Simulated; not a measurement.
Isomers of C3H6O. Gas-phase values, no solvent. One relaxed conformer stands for each flexible species; it need not be the lowest. Strings in code marks are SMILES.

Quantity: electronic energy of isomers of C3H6O relative to `CC(C)=O`, in kJ/mol.

A: `C1COC1`
B: `OC1CC1` (H–O–C–C torsion 37°)
C: `C[C@@H]1CO1`

Task: Put the candidates in order of electronic energy of isomers of C3H6O relative to `CC(C)=O`, lowest first, for frozen-core CCSD(T)/cc-pVTZ // B3LYP-D3(BJ)/def2-TZVP.

Result: C (120.0 kJ/mol), B (123.1 kJ/mol), A (130.1 kJ/mol)
